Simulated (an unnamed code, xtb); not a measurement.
**Isomers of C4H5F in order of energy**

14 gas-phase structures of C4H5F, found in a search over its isomers (lower ones may exist). Each was relaxed with GFN2-xTB; where two conformers were screened, the lower at r2SCAN-D4/def2-SVP//GFN2-xTB is listed:

A. `C=C=C(C)F`, a singlet
B. `C=C=CCF`, a singlet
C. `C=C/C=C\F`, a singlet
D. `C#C[C@H](C)F`, a singlet
E. `FC=C1CC1`, a singlet
F. `C=CC(=C)F`, a singlet
G. `CC#CCF`, a singlet
H. `FC1=CCC1`, a singlet
I. `C=C/C=C/F`, a singlet
J. `C#CCCF`, a singlet
K. `C=C1C[C@@H]1F`, a singlet
L. `CC=C=CF`, a singlet
M. `CCC#CF`, a singlet
N. `F[C@@H]1C=CC1`, a singlet

Estimate their order in r2SCAN-D4/def2-SVP//GFN2-xTB energy at these geometries, lowest first.

Calculated order at r2SCAN-D4/def2-SVP//GFN2-xTB: F (0.0), C (9.8), I (12.9), H (37.9), N (56.6), A (67.4), B (80.7), L (80.8), E (81.4), G (84.6), D (96.7), K (97.3), J (98.2), M (142.1) kJ/mol. Less than 1 kcal/mol parts C and I; B and L; L and E; E and G; D and K; K and J, so the order within those pairs means little.

Energies above the lowest of each column, in kJ/mol; the last columns are at r2SCAN-D4/def2-SVP geometries and were run for some of them only (a dash: not run or not comparable):

| structure | GFN2-xTB | HF/STO-3G | r2SCAN-D4/def2-SVP//GFN2-xTB | r2SCAN-D4/def2-SVP | CCSD(T)/def2-SVP + ΔMP2/def2-TZVPP |
| --- | --- | --- | --- | --- | --- |
| F | 17.6 | 69.4 | 0.0 | 0.0 | 0.0 |
| C | 20.0 | 71.6 | 9.8 | 9.9 | 9.3 |
| I | 16.1 | 71.5 | 12.9 | 12.5 | 11.3 |
| H | 0.0 | 0.0 | 37.9 | 37.6 | – |
| N | 16.9 | 32.5 | 56.6 | 55.7 | – |
| A | 52.6 | 113.8 | 67.4 | – | – |
| B | 63.2 | 140.5 | 80.7 | – | – |
| L | 56.6 | 120.3 | 80.8 | – | – |
| E | 34.8 | 97.6 | 81.4 | – | – |
| G | 32.2 | 69.7 | 84.6 | – | – |
| D | 55.1 | 87.7 | 96.7 | – | – |
| K | 47.9 | 117.1 | 97.3 | – | – |
| J | 51.4 | 89.9 | 98.2 | – | – |
| M | 58.9 | 78.8 | 142.1 | – | – |

CCSD(T)/def2-SVP + ΔMP2/def2-TZVPP puts F lowest of those it was run on; GFN2-xTB picks H, HF/STO-3G picks H. Flexible structures stand in one conformer each, not always the lowest. Frequencies (r2SCAN-D4/def2-SVP) were run for C, F, I alone. ΔMP2 is the change of the MP2 energy from the smaller to the larger basis.

Over these structures GFN2-xTB departs from r2SCAN-D4/def2-SVP//GFN2-xTB by 22.3 kJ/mol on average once a common shift is removed. The r2SCAN-D4/def2-SVP//GFN2-xTB energy: about 2.2 s on a shared host (unnamed code, xtb 6.7.1).

Hardware used for the timed runs behind this: 2 threads of Intel Xeon at 2.5 GHz (Skylake/Cascade Lake). The machines were shared, and the unnamed code was a development build.
